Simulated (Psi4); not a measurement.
# P3H3 (cyclo-(PH)3) at r2SCAN/cc-pVDZ (sweep point 1)

Aim: the vertical electron affinity of P3H3 (cyclo-(PH)3) at r2SCAN/cc-pVDZ (sweep point 1), from 2 runs. The job is set up through a Python script.

Program for the calculation: Psi4 1.11.

### Step 1. The molecule

P3H3 has 6 atoms, charge 0, and is taken as a singlet. The coordinates come from a GFN2-xTB relaxation.

Bond lengths: P1–P2 2.199 Å, P1–P3 2.168 Å, P2–P3 2.168 Å, P1–H4 1.401 Å, P2–H5 1.401 Å, P3–H6 1.401 Å. Angles: P1–P2–P3 59.5°, P2–P1–P3 59.5°, P1–P3–P2 60.9°, P1–P2–H5 97.4°, P3–P2–H5 94.1°, P2–P1–H4 97.4°, P3–P1–H4 94.1°, P1–P3–H6 93.9°, P2–P3–H6 93.9°.

### Step 2. The energy at r2SCAN/cc-pVDZ (sweep point 1)

Contents of run.py:

```python
import psi4

psi4.set_memory(1600000000)
psi4.set_num_threads(1)
psi4.core.set_output_file('h3p3.out', False)

mol = psi4.geometry("""
P      1.079820    -0.436260     0.558450
P     -0.155940     1.281560    -0.039180
P     -0.438170    -0.654020    -0.974030
H      0.251790    -0.903660     1.587250
H     -1.185550     1.094390     0.892150
H      0.448060    -0.382020    -2.024650
units angstrom
symmetry c1
""")

options = {'reference': 'rks', 'puream': True, 'scf_type': 'pk', 'dft_radial_points': 99, 'dft_spherical_points': 590}
psi4.set_options(options)

E = psi4.energy("r2scan/cc-pVDZ", molecule=mol)
print(f'total energy {E:.8f} hartree = {E * 27.211386:.5f} eV')
```

On the command line:

```sh
$ python run.py
```

h3p3.out, cut to the lines that bear on the results:

```text
[...]
  Running in c1 symmetry.
[...]
  Nuclear repulsion =  199.171741553215043
[...]
  Multiplicity = 1
[...]
  Nalpha       = 24
  Nbeta        = 24
[...]
    Number of basis functions: 69
[...]
   @RKS iter   1: -1025.71635995874476    2.68396e-02   4.51557e-03 DIIS/ADIIS
[...]
   @RKS iter   8: -1025.78494213398517   -6.85809e-08   2.99189e-07 DIIS
[...]
    Orbital Energies [Eh]
    ---------------------
    Doubly Occupied:
       1A    -76.788913     2A    -76.788912     3A    -76.788814
       4A     -6.489670     5A     -6.489483     6A     -6.489474
       7A     -4.635162     8A     -4.634794     9A     -4.634736
      10A     -4.632892    11A     -4.632666    12A     -4.632537
      13A     -4.631042    14A     -4.630662    15A     -4.630586
      16A     -0.725906    17A     -0.541321    18A     -0.540100
      19A     -0.392814    20A     -0.358322    21A     -0.309848
      22A     -0.265476    23A     -0.252022    24A     -0.242202
[...]
  @RKS Final Energy: -1025.78494213398517
   => Energetics <=
    Nuclear Repulsion Energy =            199.1717415532150426
    One-Electron Energy =               -1814.5993880588121101
    Two-Electron Energy =                 660.4605031638932360
    DFT Exchange-Correlation Energy =     -70.8177987922813230
    Empirical Dispersion Energy =           0.0000000000000000
    VV10 Nonlocal Energy =                  0.0000000000000000
    Total Energy =                      -1025.7849421339851688
[...]
 Multipole Moments:
 ------------------------------------------------------------------------------------
     Multipole            Electronic (a.u.)      Nuclear  (a.u.)        Total (a.u.)
 ------------------------------------------------------------------------------------
 L = 1.  Multiply by 2.5417464519 to convert [e a0] to [Debye]
 Dipole X            :          0.7107436           -0.9101347           -0.1993910
 Dipole Y            :          0.2736314           -0.3584380           -0.0848066
 Dipole Z            :         -0.6837051            0.8521392            0.1684341
 Magnitude           :                                                    0.2744430
[...]
```

On the terminal:

```text
total energy -1025.78494213 hartree = -27913.03001 eV
```

It took 37 s on 1 thread of Intel Xeon Platinum 8259CL at 2.50GHz (Skylake/Cascade Lake), shared host; peak memory 1.1 GiB.

### Step 3. The doublet anion

Contents of calc.py:

```python
import psi4

psi4.set_memory(1600000000)
psi4.set_num_threads(1)
psi4.set_output_file('psi4.out', False)

geom = psi4.geometry("""
-1 2
P      1.079820    -0.436260     0.558450
P     -0.155940     1.281560    -0.039180
P     -0.438170    -0.654020    -0.974030
H      0.251790    -0.903660     1.587250
H     -1.185550     1.094390     0.892150
H      0.448060    -0.382020    -2.024650
units angstrom
symmetry c1
""")

psi4.set_options({
    'reference': 'uks',
    'puream': True,
    'scf_type': 'pk',
    'dft_radial_points': 99,
    'dft_spherical_points': 590,
    'maxiter': 150,
})

result = psi4.energy('r2scan/cc-pVDZ')
print('E =', round(result, 9))
for k, v in sorted(psi4.core.scalar_variables().items()):
    print(f'{k:45s} {v:18.10f}')
```

On the command line:

```sh
$ python calc.py
```

psi4.out, cut to the lines that bear on the results:

```text
[...]
  Running in c1 symmetry.
[...]
  Nuclear repulsion =  199.171741553215043
[...]
  Multiplicity = 2
[...]
  Nalpha       = 25
  Nbeta        = 24
[...]
    Number of basis functions: 69
[...]
   @UKS iter   1: -1025.57084859602173    1.72351e-01   6.65476e-03 ADIIS/DIIS
[...]
   @UKS iter   9: -1025.73255661022949   -5.83543e-08   9.79412e-07 DIIS
[...]
   @S^2 Observed:                7.590381391E-01
[...]
    Orbital Energies [Eh]
    ---------------------
    Alpha Occupied:
       1A    -76.556600     2A    -76.551810     3A    -76.551804
       4A     -6.258149     5A     -6.252546     6A     -6.252533
       7A     -4.404122     8A     -4.400804     9A     -4.400204
      10A     -4.399032    11A     -4.398806    12A     -4.395161
      13A     -4.395102    14A     -4.394561    15A     -4.394400
      16A     -0.503053    17A     -0.326496    18A     -0.322068
      19A     -0.178640    20A     -0.146577    21A     -0.095094
      22A     -0.051633    23A     -0.041742    24A     -0.030032
      25A      0.151335
    Alpha Virtual:
[...]
  @UKS Final Energy: -1025.73255661022949
   => Energetics <=
    Nuclear Repulsion Energy =            199.1717415532150426
    One-Electron Energy =               -1825.4811757123945881
    Two-Electron Energy =                 671.6888546694165143
    DFT Exchange-Correlation Energy =     -71.1119771204664488
    Empirical Dispersion Energy =           0.0000000000000000
    VV10 Nonlocal Energy =                  0.0000000000000000
    Total Energy =                      -1025.7325566102294943
[...]
 Multipole Moments:
 ------------------------------------------------------------------------------------
     Multipole            Electronic (a.u.)      Nuclear  (a.u.)        Total (a.u.)
 ------------------------------------------------------------------------------------
 L = 1.  Multiply by 2.5417464519 to convert [e a0] to [Debye]
 Dipole X            :          0.7238906           -0.9101347           -0.1862441
 Dipole Y            :          0.2485686           -0.3584380           -0.1098694
 Dipole Z            :         -0.7837184            0.8521392            0.0684208
 Magnitude           :                                                    0.2268029
[...]
```

On the terminal:

```text
E = -1025.73255661
CURRENT ENERGY                                  -1025.7325566102
CURRENT REFERENCE ENERGY                        -1025.7325566102
DD SOLVATION ENERGY                                 0.0000000000
DFT FUNCTIONAL TOTAL ENERGY                     -1025.7325566102
DFT TOTAL ENERGY                                -1025.7325566102
DFT VV10 ENERGY                                     0.0000000000
DFT XC ENERGY                                     -71.1119771205
GRID ELECTRONS ALPHA                               25.0000007876
GRID ELECTRONS BETA                                24.0000006690
GRID ELECTRONS TOTAL                               49.0000014566
NUCLEAR REPULSION ENERGY                          199.1717415532
ONE-ELECTRON ENERGY                             -1825.4811757124
PCM POLARIZATION ENERGY                             0.0000000000
PE ENERGY                                           0.0000000000
SCF ITERATION ENERGY                            -1025.7325566102
SCF ITERATIONS                                      9.0000000000
SCF TOTAL ENERGY                                -1025.7325566102
TWO-ELECTRON ENERGY                               671.6888546694
XC GRID RADIAL POINTS                              99.0000000000
XC GRID SPHERICAL POINTS                          590.0000000000
XC GRID TOTAL POINTS                           327778.0000000000
```

Run time: 51 s. Hardware: 1 thread of Intel Xeon Platinum 8259CL at 2.50GHz (Skylake/Cascade Lake), shared host; peak memory 1.1 GiB.

### Step 4. Results

Level: r2SCAN/cc-pVDZ (sweep point 1).

| quantity | value |
| --- | --- |
| singlet P3H3: total energy | -1025.78494 Eh |
| singlet P3H3: dipole moment | 0.70 D |
| singlet P3H3: HOMO energy | -6.59 eV |
| singlet P3H3: LUMO energy | -1.23 eV |
| singlet P3H3: HOMO–LUMO gap | 5.37 eV |
| doublet anion: total energy | -1025.73256 Eh |
| doublet anion: HOMO energy (highest over α and β) | 4.12 eV |
| doublet anion: LUMO energy (lowest over α and β) | 4.67 eV |
| doublet anion: ⟨S²⟩ | 0.759 |
| vertical electron affinity (to the doublet anion) | -1.425 eV |

What this shows: The anion lies 1.43 eV (33 kcal/mol) above the neutral: the electron isn't bound at this level, and such a value depends on the basis. Without diffuse functions anions come out too high. The HOMO (doublet anion) lies at positive energy, 4.12 eV, as semi-local functionals often give for anions; only total energies tell whether the electron is bound.
